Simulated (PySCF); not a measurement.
## carbonyl fluoride and thioformaldehyde

A complex built from carbonyl fluoride and thioformaldehyde; neutral, singlet.

Parts: 1 = carbonyl fluoride (O=C(F)F), atoms 1–4; 2 = thioformaldehyde (C=S), atoms 5–8.

```xyz
8

O    -0.610    0.831   -1.148
C    -0.098    0.417   -0.174
F    -0.720   -0.057    0.870
F     1.186    0.263    0.004
C    -0.606    3.819   -0.204
S     0.047    3.225    1.140
H    -0.809    4.893   -0.327
H    -0.876    3.169   -1.051
```
(Å; atoms numbered from 1)

In these coordinates O1···H8 is 2.354 Å. Part 2 is then moved rigidly along that line, all else held; at short range other atoms may come into contact.

The starting structure comes from a short search with a few starts; no frequency run checks that it is a minimum, and another way of binding may lie lower.

Method: GIAO PBE0/pcSseg-1 NMR shielding, non-relativistic, gas phase (PySCF 2.14.0). Geometry: PBE0-D3(BJ)/def2-SVP.

Δδ = σ(isolated, relaxed part) − σ(cluster), in ppm. The parts keep the shape that they have in the complex, so Δδ needn't reach zero at long range.

| O1···H8 (Å) | O1 | F3 | F4 | S6 | H7 | H8 |
| --- | --- | --- | --- | --- | --- | --- |
| 1.883 | -11.5 | +3.5 | +5.3 | -270.6 | -0.37 | +0.52 |
| 2.001 | -12.1 | +4.2 | +5.7 | -237.8 | -0.27 | +0.20 |
| 2.119 | -12.1 | +4.5 | +5.7 | -209.0 | -0.19 | 0.00 |
| 2.236 | -11.6 | +4.6 | +5.5 | -183.7 | -0.13 | -0.12 |
| 2.354 | -10.7 | +4.4 | +5.1 | -161.3 | -0.08 | -0.19 |
| 2.472 | ? | ? | ? | ? | ? | ? |
| 2.589 | ? | ? | ? | ? | ? | ? |
| 2.942 | -5.4 | +2.7 | +2.9 | -83.0 | +0.02 | -0.20 |
| 3.531 | -1.3 | +1.4 | +1.5 | -41.5 | +0.04 | -0.10 |
| 4.708 | +2.8 | +0.5 | +0.6 | -4.1 | +0.05 | -0.01 |
| 7.062 | +4.2 | +0.4 | +0.4 | +10.6 | +0.05 | +0.02 |

(1) Fill in the withheld rows.

Results:

(1) 
```csv
O1···H8 (Å),O1,F3,F4,S6,H7,H8
2.472,-9.7,+4.2,+4.7,-141.5,-0.04,-0.22
2.589,-8.6,+3.8,+4.2,-124.0,-0.02,-0.23
```

The 11 runs took 120 s in all, one thread each of Intel Xeon Platinum 8259CL on a shared host, launched as `OMP_NUM_THREADS=1 python cluster_run.py task.json out`.
